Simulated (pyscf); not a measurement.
Exchange: F–Cl (SMILES FCl) + Cl–SnH(Cl)–Cl (SMILES [Cl][SnH]([Cl])[Cl]) → HCl (SMILES Cl) + F–Sn(Cl)(Cl)–Cl (SMILES [F][Sn]([Cl])([Cl])[Cl])

Gas phase, singlet surface, charge 0. Bonds broken: Cl1–F6, Sn2–H7. Bonds formed: Cl1–H7, Sn2–F6. Single points on ωB97X-D3(BJ)/def2-SVP structures (PySCF, gas phase).

Transition state (Å):

```xyz
7

Cl     3.2362    -0.9097     0.8424
Sn    -1.0845     0.6277     0.2528
Cl    -2.1948     2.6700     0.2608
Cl    -1.3976    -0.3621    -1.8145
Cl    -2.0072    -0.7121     1.8976
F      1.4068     0.1005     0.6217
H      0.8970     1.0145     0.6153
```

One imaginary mode, 630i cm⁻¹; descent along it reached the two sides named.

```csv
bond,change,reactant side (Å),saddle,product side
Cl1–F6,breaks,1.652,2.101,3.0
Sn2–H7,breaks,1.686,2.051,2.9
Cl1–H7,forms,4.3,3.0,1.324
Sn2–F6,forms,2.9,2.573,1.943
```

Electronic energies relative to the separated reactants (kJ/mol):

```tsv
level	barrier	reaction energy	reverse barrier
ωB97X-D3(BJ)/def2-TZVP	163.9	-332.0	495.9
PBE/def2-TZVP	20.2	-316.6	336.8
r²SCAN/def2-TZVP	41.6	-337.4	379.0
B3LYP-D3(BJ)/def2-TZVP	61.7	-324.2	385.8
PBE0-D3(BJ)/def2-TZVP	82.4	-327.9	410.4
M06-2X/def2-TZVP	135.2	-344.2	479.4
ωB97M-D3(BJ)/def2-TZVP	147.8	-328.3	476.1
HF/def2-TZVP	284.0	-351.0	635.0
```

With ωB97M-D3(BJ)/def2-TZVP energies and thermal terms (ideal gas, 1 atm, RRHO with modes under 100 cm⁻¹ raised to 100, one conformer, R ln 2 for chiral ones without a mode under 150 cm⁻¹), in kJ/mol:

```tsv
T (K)	ΔH‡	ΔG‡	ΔH	ΔG
298	146.5	183.8	-325.5	-323.1
600	149.0	220.4	-324.3	-321.3
900	150.7	255.7	-324.2	-319.9
1200	152.2	290.5	-324.6	-318.4
```

At the saddle H sits close to F, in a bond that neither side keeps, and is still far from Cl1: it looks like hydrogen transfer from Sn to F, not a four-centre exchange. One saddle was located; it need not be the lowest between these sides. The saddle was run as a closed-shell (restricted) singlet, and that solution is unstable towards spin polarisation: a lower, spin-polarised one exists, biradical character is likely, and the barriers and ΔG‡ above can be much too high. The reaction energies don't depend on the saddle. Elements past Kr carry the def2 core potentials, without spin-orbit coupling.
